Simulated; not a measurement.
Reaction: C2H2O (SMILES O=C=C) → C2H2O (SMILES C#CO)
Each species at its own B3LYP-D3(BJ)/def2-TZVP minimum, one conformer.

Property: isomerisation energy (enthalpy at 298 K, B3LYP-D3(BJ) rigid-rotor harmonic-oscillator terms), in kcal/mol. Open shells are spin-unrestricted; no spin-orbit coupling. CBS(X,Y): correlation extrapolated as X^-3, Hartree-Fock from the larger set (Q,5: extrapolated as (X+1)exp(-9√X)). A bracket is a step between two methods taken in the basis named. The functionals are non-relativistic, so their misses hold any scalar relativity. Double hybrids freeze cores in their MP2 part. '+ core + X2C': CCSD(T) terms for core correlation (cc-pwCVTZ) and scalar relativity (cc-pVTZ-DK).

From measured enthalpies of formation at 298 K: 33.8 kcal/mol (Active Thermochemical Tables 1.112 (ions: stationary electron), as tabulated in the package chemicals). The calculations leave out spin-orbit terms.

Q: What does PBE/def2-TZVPD give here, and how do the other levels compare?

A: PBE gives 38.8 kcal/mol, 5.0 kcal/mol above it. Errors of the others: r2SCAN/def2-TZVPD 6.0; B3LYP/def2-TZVPD 3.7; wB97M-V/def2-TZVPD 2.4; B2PLYP/def2-TZVPD 2.8; CCSD(T)/CBS(cc-pVQZ,cc-pV5Z) + core + X2C -0.2; CCSD(T)/CBS(cc-pVQZ,cc-pV5Z) + [CCSDT(Q) - CCSD(T)]/cc-pVDZ + core + X2C 0.0 kcal/mol. Nearer than PBE: B3LYP/def2-TZVPD, wB97M-V/def2-TZVPD, B2PLYP/def2-TZVPD, CCSD(T)/CBS(cc-pVQZ,cc-pV5Z) + core + X2C, CCSD(T)/CBS(cc-pVQZ,cc-pV5Z) + [CCSDT(Q) - CCSD(T)]/cc-pVDZ + core + X2C.
